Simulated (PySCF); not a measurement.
Cards and structures have been mixed up. Pair them.

Structures:
1. `C=C/C=C/C=C/C=C`
2. `CCC[SiH2][SiH3]`
3. `C=Cc1cc(F)oc(=O)c1`
4. `[F][Ge]([Cl])([Cl])[Cl]`
5. `c1(ncccc1)Br`
6. `COCOCC(F)(F)F`

Card P (geometry PBE0-D3(BJ)/def2-SVP):
- Rotational constants A, B, C: 1.653, 1.643, 1.187 GHz
- Static isotropic polarisability (B3LYP/def2-SVPD): 69.5 au
- Strongest line among the 15 lowest singlet transitions (TDDFT B3LYP/def2-SVPD): S7/S8 at 7.89 eV (157 nm, f = 0.159 summed over these states)
- Lowest triplet excitation (Tamm–Dancoff) (TDA B3LYP/def2-SVPD): 5.33 eV
- HOMO energy (B3LYP/def2-SVPD): -9.62 eV

Card Q (geometry PBE0-D3(BJ)/def2-SVP):
* Rotational constants A, B, C: 1.968, 1.108, 0.709 GHz
* Static isotropic polarisability (B3LYP/def2-SVPD): 97.0 au
* HOMO energy (B3LYP/def2-SVPD): -6.92 eV
* Strongest line among the 6 lowest singlet transitions (TDDFT B3LYP/def2-SVPD): S4 at 5.76 eV (215 nm, f = 0.470)
* Dipole moment (B3LYP/def2-SVPD): 5.22 D
* Lowest singlet excitation (TDDFT B3LYP/def2-SVPD): 3.99 eV (311 nm, f = 0.124)

Card R (geometry PBE0-D3(BJ)/def2-SVP):
- Rotational constants A, B, C: 3.785, 0.779, 0.777 GHz
- Static isotropic polarisability (CAM-B3LYP/def2-SVPD): 61.7 au
- Lowest singlet excitation (TDDFT CAM-B3LYP/def2-SVPD): 7.93 eV (156 nm, f = 0.009)
- Strongest line among the 6 lowest singlet transitions (TDDFT CAM-B3LYP/def2-SVPD): S4 at 8.80 eV (141 nm, f = 0.034)
- Point group: C1

Card S (geometry PBE0-D3(BJ)/def2-SVP):
* Rotational constants A, B, C: 5.904, 1.026, 0.874 GHz
* Static isotropic polarisability (B3LYP/def2-SVPD): 86.6 au
* Lowest singlet excitation (TDDFT B3LYP/def2-SVPD): 4.95 eV (251 nm, f = 0.003)
* HOMO energy (B3LYP/def2-SVPD): -7.22 eV
* Strongest line among the 10 lowest singlet transitions (TDDFT B3LYP/def2-SVPD): S4 at 5.60 eV (222 nm, f = 0.150)
* Lowest triplet excitation (Tamm–Dancoff) (TDA B3LYP/def2-SVPD): 4.09 eV

Card T (geometry PBE0-D3(BJ)/def2-SVP):
- Rotational constants A, B, C: 4.979, 1.286, 1.098 GHz
- Dipole moment (PBE0/pcSseg-1): 1.00 D
- Isotropic shieldings of nuclei other than C and H, by class (GIAO PBE0/pcSseg-1): 419 (1 Si), 462 (1 Si) ppm
- Point group: C1

Card U (geometry GFN2-xTB):
- Rotational constants A, B, C: 19.759, 0.579, 0.563 GHz
- Static isotropic polarisability (wB97X-D/def2-SVPD): 136.7 au
- Strongest line among the 8 lowest singlet transitions (TDDFT wB97X-D/def2-SVPD): S1 at 4.31 eV (288 nm, f = 1.565)
- Point group: C2h
- HOMO energy (wB97X-D/def2-SVPD): -7.50 eV
- Lowest singlet excitation (TDDFT wB97X-D/def2-SVPD): 4.31 eV (288 nm, f = 1.565)

Species are written as SMILES; each is one conformer at its optimised geometry, gas phase, non-relativistic unless stated. Electronic properties by PySCF. NMR classes are plain means over equivalent atoms (diastereotopic ones count apart unless rotation or inversion swaps them), as if these changed places fast.

Which card belongs to which structure?

P = 4, Q = 3, R = 6, S = 5, T = 2, U = 1. What ties each card to its structure:
- 1 (card U), C8H10, monoisotopic mass 106.1 u, 8 heavy atoms: point group C2h; an asymmetric top with C = 0.563 GHz, the lowest such constant on the cards; polarisability 136.7 au for 58 electrons.
- 2 (card T), C3H12Si2, monoisotopic mass 104.0 u, 5 heavy atoms: an asymmetric top with C = 1.098 GHz; dipole 1.00 D.
- 3 (card Q), C7H5FO2, monoisotopic mass 140.0 u, 10 heavy atoms: an asymmetric top with C = 0.709 GHz; polarisability 97.0 au for 72 electrons; dipole 5.22 D.
- 4 (card P), Cl3FGe, monoisotopic mass 197.8 u, 5 heavy atoms: an oblate symmetric top (constants that symmetry makes equal differ by optimisation noise) with C = 1.187 GHz, the highest such constant on the cards; polarisability 69.5 au for 92 electrons.
- 5 (card S), C5H4BrN, monoisotopic mass 157.0 u, 7 heavy atoms: an asymmetric top with C = 0.874 GHz; polarisability 86.6 au for 76 electrons.
- 6 (card R), C4H7F3O2, monoisotopic mass 144.0 u, 9 heavy atoms: an asymmetric top with C = 0.777 GHz; polarisability 61.7 au for 74 electrons.

Wall time of the runs: PBE0/pcSseg-1 NMR shielding (17 atoms), 17 s; TDDFT wB97X-D/def2-SVPD (18 atoms), 41 s; PBE0-D3(BJ)/def2-SVP geometry optimisation (5 runs, 5 to 17 atoms), 17 s to 3.1 min each; TDDFT B3LYP/def2-SVPD (3 runs, 5 to 15 atoms), 14 s to 2.1 min each; TDDFT CAM-B3LYP/def2-SVPD (16 atoms), 2.8 min. They ran on one thread of Intel Xeon Platinum 8488C (where recorded). The times give a sense of scale, and aren't a controlled comparison. Some hosts were shared, so the times are rough.
